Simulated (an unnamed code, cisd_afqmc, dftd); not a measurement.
Barrier from SiNH2 (SMILES N=[SiH], doublet) + H2 (molecular hydrogen, SMILES [H][H]) to the saddle point below; geometries are wB97X-D3(BJ)/def2-SVP stationary points, and the saddle point found need not be the lowest.
```xyz
6

N     -0.2232    -0.8660     0.1923
Si    -0.0623     0.7589    -0.1984
H      0.7193    -1.6712     0.5041
H     -1.0700    -1.4305     0.2367
H      1.3337    -2.3295     0.7409
H      1.4517     0.8684    -0.0510
```
Charge 0, spin multiplicity 2.

Quantity: barrier height (electronic, no zero-point energy), in kcal/mol. UHF or UKS for unpaired electrons; spin-orbit terms are left out. Cores are frozen in correlated methods. Rows without X2C or -DK are non-relativistic. AFQMC/CISD: phaseless, guided by CISD from CCSD amplitudes; bars are statistical, one sigma. Outlying blocks are dropped, and bars are widened where a walk drifts. Over all cases where full CI ran beside it in this data, AFQMC minus full CI had a median of +0.1 mEh and passed +0.4 mEh in a tenth of the cases. CBS(X,Y): correlation extrapolated as X^-3, Hartree-Fock from the larger set (Q,5: extrapolated as (X+1)exp(-9√X)). A bracket is a step between two methods taken in the basis named. The functionals are non-relativistic, so their misses hold any scalar relativity. 'core' is core correlation in cc-pwCVTZ (1s frozen past Ne), 'X2C' scalar relativity in cc-pVTZ-DK, both at CCSD(T). For partners of very few electrons the exact lower level stands in for a higher one. The UHF reference of H2NSi (N=[SiH], doublet) is spin-contaminated (<S^2> up to 0.09 over the pure value in the sets run). The UHF reference of H4NSi (saddle point or complex, doublet) is spin-contaminated (<S^2> up to 0.07 over the pure value in the sets run).

```tsv
level	program	barrier height (kcal/mol)
HF/cc-pV(D+d)Z	unnamed code	20.8
HF/cc-pV(5+d)Z	unnamed code	23.3
PBE0-D4/def2-TZVPD	unnamed code + dftd4	14.2
r2SCANh/def2-TZVPD	unnamed code	15.6
CCSD/CBS(cc-pV(Q+d)Z,cc-pV(5+d)Z)	unnamed code	21.9
CCSD(T)/cc-pV(T+d)Z	unnamed code	20.9
CCSD(T)/CBS(cc-pV(Q+d)Z,cc-pV(5+d)Z)	unnamed code	21.8
AFQMC/CISD/cc-pV(D+d)Z	cisd_afqmc	19.4 ± 0.3
CCSD(T)/CBS(cc-pV(T+d)Z,cc-pV(Q+d)Z) + [AFQMC/CISD - CCSD(T)]/cc-pV(T+d)Z	unnamed code + cisd_afqmc	21.4 ± 0.3
CCSD(T)/CBS(cc-pV(T+d)Z,cc-pV(Q+d)Z) + [AFQMC/CISD - CCSD(T)]/cc-pV(T+d)Z + core + X2C	unnamed code + cisd_afqmc	21.2 ± 0.3
```

The unnamed code is a quantum-chemistry and plane-wave program.
